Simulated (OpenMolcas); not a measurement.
# doublet [NO2]2+: a chain of runs

Wanted: a single-point energy (ROHF/STO-3G), then a single-point energy (FCI/STO-3G) of doublet [NO2]2+. 

The calculation is run with OpenMolcas 26.06.

## 1. Starting point

[NO2]2+: 3 atoms, total charge +2, spin state doublet. As SMILES of the parent species, `O=[N+]=O`. The coordinates come from a GFN2-xTB relaxation. That shape belongs to the parent species and isn't relaxed for this state.

Bond lengths: O1–N2 1.091 Å, N2–O3 1.091 Å. Angles: O1–N2–O3 180.0°.

## 2. A single-point energy at ROHF/STO-3G (run 1)

Input file step1.input:

```
* NO2 Hartree-Fock
&GATEWAY
BasLib=$CurrDir
Coord
3
angstrom
O       -0.563200       0.911190      -0.206000
N       -0.000010      -0.000010       0.000000
O        0.563210      -0.911180       0.206000
Basis=STO-3G
Group=NoSym
&SEWARD
&SCF
UHF
Charge=2
Spin=2
PrOrbitals=1 1
&RASSCF
FileOrb=$Project.UnaOrb
Spin=2
Nactel=1 0 0
Inactive=10
Ras2=1
OutOrbitals=Canonical
OrbListing=Nothing
```

The basis set STO-3G is read from a file made from the Basis Set Exchange's data (not shown).

Launch:

```
$ export MOLCAS_MEM=1860
$ pymolcas step1.input > step1.log
```

The program printed:

```text
--- Start Module: gateway ---
[...]
--- Stop Module: gateway /rc=_RC_ALL_IS_WELL_ ---
[...]
      Basis functions           15
[...]
--- Start Module: scf ---
[...]
       Convergence after  21 Iterations
[...]
::    Total SCF energy                               -200.0686695281
[...]
      Total spin, S                                     0.5873404125
[...]
--- Stop Module: scf /rc=_RC_ALL_IS_WELL_ ---
--- Start Module: rasscf ---
[...]
      Number of active orbitals                  1
[...]
      Spin quantum number                      0.5
[...]
      Active orbitals                            1
[...]
      Number of CSFs                             1
[...]
      Number of root(s) required                 1
[...]
      Convergence after  9 iterations
[...]
      printout of CI-coefficients larger than  0.05 for root  1
      energy=    -200.031786
      conf/sym  1     Coeff  Weight
             1  u   1.00000 1.00000
      Natural orbitals and occupation numbers for root  1
      sym 1:   1.000000
      ************************************************************************************************************************
      *                                                    Final results                                                     *
[...]
::    RASSCF root number  1 Total energy:   -200.03178581
[...]
      Total electronic charge=   21.000000
      Total            charge=    2.000000
[...]
      Dipole Moment (debye):
      Origin of the operator (angstrom)=    0.0000    0.0000    0.0000
                   X= -1.1831E-05               Y= -3.2213E-05               Z=  2.8485E-06           Total=  3.4435E-05
      Center of Charge (angstrom)
[...]
--- Stop Module: rasscf /rc=_RC_ALL_IS_WELL_ ---
[...]
```

Run time: 2.1 s. Hardware: 1 thread of Arm Neoverse V2, shared host; peak memory 0.37 GiB.

## 3. A single-point energy at FCI/STO-3G (run 2)

Input file step2.input:

```
* NO2 full CI
&GATEWAY
BASLIB=$CurrDir
COORD
3
angstrom
O       -0.563200       0.911190      -0.206000
N       -0.000010      -0.000010       0.000000
O        0.563210      -0.911180       0.206000
BASIS=STO-3G
GROUP=NoSym
&SEWARD
&RASSCF
FILEORB=$CurrDir/step1.RasOrb
SPIN=2
NACTEL=15 0 0
INACTIVE=3
RAS2=12
CIROOT=3 3 1
ORBLISTING=Nothing
ORBAPPEAR=Compact
CIONLY
```

The basis set STO-3G is read from a file made from the Basis Set Exchange's data (not shown).

Launch:

```
$ export MOLCAS_MEM=1860
$ pymolcas step2.input > step2.log
```

The program printed:

```text
--- Start Module: gateway ---
[...]
--- Stop Module: gateway /rc=_RC_ALL_IS_WELL_ ---
--- Start Module: seward ---
[...]
      Basis functions           15
--- Stop Module: seward /rc=_RC_ALL_IS_WELL_ ---
--- Start Module: rasscf ---
[...]
      Number of active orbitals                 12
[...]
      Spin quantum number                      0.5
[...]
      Active orbitals                           12
[...]
      Number of CSFs                        188760
[...]
      Number of root(s) required                 3
[...]
      printout of CI-coefficients larger than  0.05 for root  1
      energy=    -200.293661
      conf/sym  111111111111     Coeff  Weight
             2  222222u20000   0.91682 0.84057
            17  2222220uud00   0.11085 0.01229
            18  222222u00200  -0.13368 0.01787
           144  22222uuu0dd0   0.05758 0.00331
           291  2222u2d20u00  -0.06164 0.00380
           493  222u22d2u000   0.08384 0.00703
[...]
      Natural orbitals and occupation numbers for root  1
      sym 1:   1.994140   1.993848   1.977151   1.920234   1.968646   1.970523   0.998598   1.915133   0.092507   0.116790
               0.038547   0.013882
      Natural orbitals and occupation numbers for root  2
      sym 1:   1.994140   1.993847   1.977151   1.968646   1.920234   1.970523   1.915134   0.998598   0.116790   0.092507
               0.038547   0.013882
      Natural orbitals and occupation numbers for root  3
      sym 1:   1.991240   1.986560   1.875609   1.967715   1.967715   1.094240   1.881898   1.881899   0.151607   0.151606
               0.038528   0.011383
[...]
::    RASSCF root number  1 Total energy:   -200.29366057
::    RASSCF root number  2 Total energy:   -200.29366057
::    RASSCF root number  3 Total energy:   -200.12503336
[...]
      Total electronic charge=   21.000000
      Total            charge=    2.000000
[...]
      Dipole Moment (debye):
      Origin of the operator (angstrom)=    0.0000    0.0000    0.0000
                   X=  2.2856E-05               Y=  1.1445E-05               Z=  1.5943E-06           Total=  2.5611E-05
      Center of Charge (angstrom)
[...]
--- Stop Module: rasscf /rc=_RC_ALL_IS_WELL_ ---
[...]
```

Run time: 57 s. Hardware: 1 thread of Arm Neoverse V2, shared host; peak memory 0.37 GiB.

## 4. Summary of results

| quantity | value |
| --- | --- |
| run 1, ROHF/STO-3G: total energy | -200.03179 Eh |
| run 2, FCI/STO-3G: total energy | -200.29366 Eh |
| run 2, FCI/STO-3G: lowest excitation energy within this active space | 4.59 eV |

Mulliken charges (run 1, ROHF/STO-3G) run from +0.63 on O1 to +0.73 on N2. Excitation energies in a minimal basis are rough.
